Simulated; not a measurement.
Born–Oppenheimer molecular dynamics of Al$_{2}$H$_{4}$ (6 atoms, charge 0, multiplicity 1). It starts at the highest image of a converged band. Of that band: The profile has 2 maxima (images 2, 5) with wells between them (image 3): this band takes more than one step, which may be the mechanism or a detour left from its start path. A vibrational analysis at the climbing image gives one clearly imaginary mode, 358i cm⁻¹: a first-order saddle point.

Level of theory: RKS PBE-D4/def2-SVP.

```json
{
 "ensemble": "NVE (velocity Verlet)",
 "time step": "0.5 fs",
 "steps asked": "200",
 "starting velocities drawn for": "300 K",
 "seed": "11407"
}
```

Frames 5 fs apart, positions in Å.

Velocities at 10.0 fs (Å/ps):

```
Al 0.13 -3.15 -0.04
Al 0.32 2.13 0.77
H -0.66 13.05 -0.38
H -15.51 2.95 -11.10
H -4.66 5.90 -12.58
H 8.84 5.55 4.58
```

```xyz
6
Properties=species:S:1:pos:R:3 time_fs=10.0 energy_less_start_eV=0.088 T=131
Al -0.563 -0.882 -0.654
Al 0.593 1.234 0.067
H -2.129 -0.786 -0.275
H 0.284 -2.158 -1.106
H 0.358 0.064 1.327
H 1.406 2.601 0.335
6
Properties=species:S:1:pos:R:3 time_fs=15.0 energy_less_start_eV=0.121 T=66
Al -0.563 -0.893 -0.654
Al 0.594 1.243 0.069
H -2.117 -0.749 -0.272
H 0.214 -2.172 -1.148
H 0.343 0.104 1.274
H 1.427 2.600 0.377
6
Properties=species:S:1:pos:R:3 time_fs=20.0 energy_less_start_eV=0.098 T=110
Al -0.562 -0.893 -0.654
Al 0.595 1.247 0.065
H -2.097 -0.766 -0.250
H 0.168 -2.247 -1.161
H 0.339 0.122 1.292
H 1.405 2.552 0.454
6
Properties=species:S:1:pos:R:3 time_fs=25.0 energy_less_start_eV=0.078 T=149
Al -0.558 -0.886 -0.656
Al 0.594 1.245 0.058
H -2.101 -0.821 -0.206
H 0.115 -2.291 -1.120
H 0.339 0.116 1.356
H 1.380 2.535 0.561
6
Properties=species:S:1:pos:R:3 time_fs=30.0 energy_less_start_eV=0.087 T=132
Al -0.553 -0.876 -0.657
Al 0.592 1.236 0.050
H -2.097 -0.883 -0.160
H 0.072 -2.278 -1.040
H 0.344 0.123 1.366
H 1.345 2.543 0.663
6
Properties=species:S:1:pos:R:3 time_fs=35.0 energy_less_start_eV=0.069 T=167
Al -0.551 -0.860 -0.655
Al 0.591 1.223 0.045
H -2.066 -0.921 -0.132
H 0.097 -2.283 -0.966
H 0.347 0.129 1.298
H 1.270 2.517 0.708
6
Properties=species:S:1:pos:R:3 time_fs=40.0 energy_less_start_eV=0.045 T=214
Al -0.550 -0.844 -0.651
Al 0.589 1.209 0.041
H -2.051 -0.919 -0.114
H 0.185 -2.280 -0.906
H 0.333 0.064 1.220
H 1.188 2.501 0.707
6
Properties=species:S:1:pos:R:3 time_fs=45.0 energy_less_start_eV=-0.017 T=333
Al -0.546 -0.829 -0.644
Al 0.586 1.194 0.034
H -2.070 -0.882 -0.108
H 0.281 -2.196 -0.852
H 0.297 -0.093 1.167
H 1.138 2.546 0.705
6
Properties=species:S:1:pos:R:3 time_fs=50.0 energy_less_start_eV=0.001 T=298
Al -0.543 -0.817 -0.634
Al 0.582 1.181 0.027
H -2.078 -0.822 -0.137
H 0.380 -2.081 -0.822
H 0.254 -0.255 1.084
H 1.100 2.566 0.702
6
Properties=species:S:1:pos:R:3 time_fs=55.0 energy_less_start_eV=0.038 T=226
Al -0.540 -0.807 -0.620
Al 0.578 1.171 0.019
H -2.077 -0.759 -0.206
H 0.493 -2.020 -0.843
H 0.216 -0.345 0.976
H 1.071 2.513 0.717
6
Properties=species:S:1:pos:R:3 time_fs=60.0 energy_less_start_eV=0.028 T=245
Al -0.536 -0.801 -0.605
Al 0.573 1.165 0.009
H -2.104 -0.716 -0.300
H 0.552 -1.972 -0.913
H 0.197 -0.346 0.936
H 1.082 2.447 0.806
6
Properties=species:S:1:pos:R:3 time_fs=65.0 energy_less_start_eV=-0.054 T=405
Al -0.531 -0.802 -0.592
Al 0.568 1.165 -0.004
H -2.133 -0.705 -0.414
H 0.519 -1.916 -1.016
H 0.189 -0.289 1.011
H 1.130 2.365 0.960
```

Of the whole run (100 fs, mean temperature of the second half 382 K): The conserved energy stayed within 0.042 meV per atom of its start (net change -0.012 meV per atom), so the integration is sound. A run of 0.1 ps of so small a system gives no equilibrium averages. The orbitals stay closed-shell, which can raise the energy where a bond breaks towards radicals; this wasn't checked here.

Run time: 5.7 min on 1 thread of Arm Neoverse N1 (shared host), peak memory 0.095 GiB.
